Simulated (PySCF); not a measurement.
Structure with atom numbers: `[CH3:1][CH2:2][CH2:3][CH2:4][NH2:5]`. Each H is labelled by its parent atom.

GIAO shifts from PySCF on PBE0-D3(BJ)/def2-TZVP geometries (one conformer, non-relativistic, equivalent nuclei averaged), against TMS at the same level and in the same medium; PCM means IEF-PCM chloroform.

Measured (solution, not stated per compound (mostly CDCl3 or CCl4); Pretsch, Buehlmann, Badertscher, Structure Determination of Organic Compounds, 4th ed. (2009)): H(C4) 2.69, H(C3) 1.43, H(C2) 1.35, H(C1) 0.92 ppm.

**Question.** Which unscaled values do B97-2/pcSseg-2, gas; WP04/pcSseg-2, PCM; wB97X-D/pcSseg-2, PCM give, and how close are they?

**Answer.** 
```
atoms  measured  B97-2/pcSseg-2, gas  WP04/pcSseg-2, PCM  wB97X-D/pcSseg-2, PCM
H(C4)      2.69                 2.69                2.56                   2.65
H(C3)      1.43                 1.25                1.24                   1.26
H(C2)      1.35                 1.33                1.32                   1.34
H(C1)      0.92                 1.00                0.96                   0.98
```

Mean absolute error for ¹H: B97-2/pcSseg-2, gas 0.07, WP04/pcSseg-2, PCM 0.10, wB97X-D/pcSseg-2, PCM 0.07 ppm.

Wall-clock times with 16 atoms in the input: B97-2/pcSseg-2 NMR shielding, 49 s; WP04/pcSseg-2 NMR shielding, 50 s; wB97X-D/pcSseg-2 NMR shielding, 63 s. They ran on one thread of Arm Neoverse V2. The times give a sense of scale, and aren't a controlled comparison. The hosts were shared, so the times are rough.
